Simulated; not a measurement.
System: C2H10NSi2, charge 0, multiplicity 2. It need not be the lowest isomer of its formula. SMILES: [CH2][SiH](C)N[SiH3]
Structure (B3LYP-D3(BJ)/def2-TZVP minimum search):
```
Si
N 1 1.7353
H 2 1.0104 1 115.67
Si 2 1.7278 3 114.56 1 177.68
H 4 1.4817 2 107.69 3 1.28
H 4 1.4837 5 108.96 2 -121.75
H 4 1.4843 5 108.94 6 -116.17
H 1 1.4878 2 111.25 3 64.97
C 1 1.8443 8 106.98 2 120.54
H 9 1.0851 1 123.00 8 24.52
H 9 1.0854 10 114.45 1 -178.34
C 1 1.8745 8 108.75 2 -117.99
H 12 1.0915 1 110.14 8 -58.28
H 12 1.0916 13 107.94 1 121.80
H 12 1.0927 13 107.78 14 116.85
```
Charge 0, spin multiplicity 2.


Wanted: enthalpy of formation at 298 K (from the atomisation energy, B3LYP-D3(BJ)/def2-TZVP harmonic zero-point and thermal terms from the program, and the atoms' enthalpies of formation in the G2/97 table, which holds older values for B and Si; no spin-orbit terms, and no core term in the frozen-core levels), in kcal/mol. Cores are frozen in the correlated levels unless marked. UHF or UKS for open shells. No spin-orbit coupling. Non-relativistic. The coupled-cluster limit lacks core correlation, which all-electron functionals hold. CBS marks a two-point X^-3 extrapolation of the correlation energy; Hartree-Fock from the larger set. [CCSD(T)-MP2]/basis is that difference in the basis named.

| level | program | enthalpy of formation at 298 K (kcal/mol) | minus last row |
|---|---|---|---|
| HF/cc-pV(D+d)Z | unnamed code | 331.3 | 332.4 |
| HF/cc-pV(T+d)Z | unnamed code | 307.4 | 308.5 |
| B3LYP-D3(BJ)/def2-TZVPD | unnamed code + dftd3 | -4.0 | -2.9 |
| B3LYP-D4/def2-TZVPD | unnamed code + dftd4 | -2.4 | -1.3 |
| BHLYP-D3(BJ)/def2-TZVPD | unnamed code + dftd3 | 15.7 | 16.8 |
| RI-MP2/cc-pV(Q+d)Z | unnamed code | 9.1 | 10.2 |
| CCSD/6-31G* | unnamed code | 149.2 | 150.3 |
| CCSD(T)/6-31G | unnamed code | 232.3 | 233.4 |
| RI-MP2/CBS(cc-pV(T+d)Z,cc-pV(Q+d)Z)+[CCSD(T)-MP2]/cc-pV(D+d)Z | unnamed code | -0.4 | 0.7 |
| CCSD(T)/CBS(cc-pV(T+d)Z,cc-pV(Q+d)Z) | unnamed code | -1.1 | 0.0 |
